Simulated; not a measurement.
Reaction: C4H8 (SMILES C/C=C/C) → C4H8 (2-methylprop-1-ene, SMILES C=C(C)C)
Each species at its own B3LYP-D3(BJ)/def2-TZVP minimum.

Total energies in hartree. Radicals and triplets start from unrestricted determinants; spin-orbit coupling is neglected. Correlated methods leave the cores frozen. No relativity.

```csv
species,HF/cc-pVTZ,CCSD(T)/cc-pVTZ,HF/cc-pVQZ,CCSD(T)/cc-pVQZ,CCSD(T)/cc-pVDZ,CCSDT(Q)/cc-pVDZ
1: C4H8 (SMILES C/C=C/C),-156.16781,-156.92539,-156.17790,-156.97173,-156.75798,-156.76017
"2: C4H8 (2-methylprop-1-ene, SMILES C=C(C)C)",-156.16855,-156.92718,-156.17869,-156.97362,-156.75940,-156.76157
```

Problem. Work out the isomerisation energy (enthalpy at 298 K, B3LYP-D3(BJ) rigid-rotor harmonic-oscillator terms) in kcal/mol: take Hartree-Fock from cc-pVQZ, extrapolate the CCSD(T) correlation energy as X^-3 (X = 3, 4), and add CCSDT(Q) - CCSD(T) in cc-pVDZ. The further terms named in the bracket sum to -0.00018 hartree. 1 hartree = 627.51 kcal/mol.

Solution. 
Species 1: correlation (64·(-0.79383) - 27·(-0.75758))/37 = -0.82028; step -0.00219; E1 = -156.17790 + (-0.82028) + (-0.00219) = -157.00037
Species 2: correlation (64·(-0.79493) - 27·(-0.75863))/37 = -0.82142; step -0.00217; E2 = -156.17869 + (-0.82142) + (-0.00217) = -157.00228
-1·E1 +1·E2 -0.00018 = -0.00209 hartree = -1.3 kcal/mol. From measured enthalpies of formation at 298 K: -1.5 kcal/mol (Active Thermochemical Tables 1.112 (ions: stationary electron), as tabulated in the package chemicals). The calculations leave out spin-orbit terms. The composite differs from it by +0.2 kcal/mol; core, relativistic and spin-orbit terms are not in it.
